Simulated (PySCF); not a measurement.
## XPS shifts beside NMR shieldings

Compound: C4H9FS.
Bonds: C1–C2, C2–C3, C3–S4, S4–C5, C5–F6. Hydrogens: H7, H8, H9 on C1; H10, H11 on C2; H12, H13 on C3; H14, H15 on C5.

Binding energies: PySCF, delta-SCF UKS SCAN, pcX-2 on the ionised atom, pcseg-1 elsewhere, spin-free X2C. Shieldings: GIAO KT3/pcSseg-2, non-relativistic, same geometry.

| atom | isotropic shielding (ppm) |
| --- | --- |
| C1 | 164.5 |
| C2 | 152.7 |
| C3 | 145.0 |
| C5 | 91.9 |

Problem. What are the C 1s binding energies of these atoms?

Solution. 
| atom | environment | C 1s (eV) | isotropic shielding (ppm) |
| --- | --- | --- | --- |
| C1 | methyl carbon | 290.79 | 164.5 |
| C2 | chain CH2 carbon | 290.85 | 152.7 |
| C3 | sp3 carbon bound to sulfur | 291.23 | 145.0 |
| C5 | sp3 C–F carbon | 293.50 | 91.9 |

Problem. Among the listed atoms, is the one with the highest binding energy also the least shielded?

Solution. Yes: C5 has both (293.50 eV, 91.9 ppm).

By binding energy: C1 < C2 < C3 < C5. By shielding: C5 < C3 < C2 < C1.

One conformer (not necessarily the lowest) at the PBE0-D3(BJ)/def2-SVP geometry, without solvent, vibrations or thermal averaging.

Shape of the structure used: `[CH3:1][CH2:2][CH2:3][S:4][CH2:5][F:6]`: C1–C2–C3–S4 179°, C2–C3–S4–C5 80°, C3–S4–C5–F6 68°.

Timing: of two timed runs behind this (inputs of 15 atoms), the shorter needed 61 s of wall time and the longer 83 s, on one thread (processor not recorded). Among them: KT3/pcSseg-2 NMR shielding, 83 s.
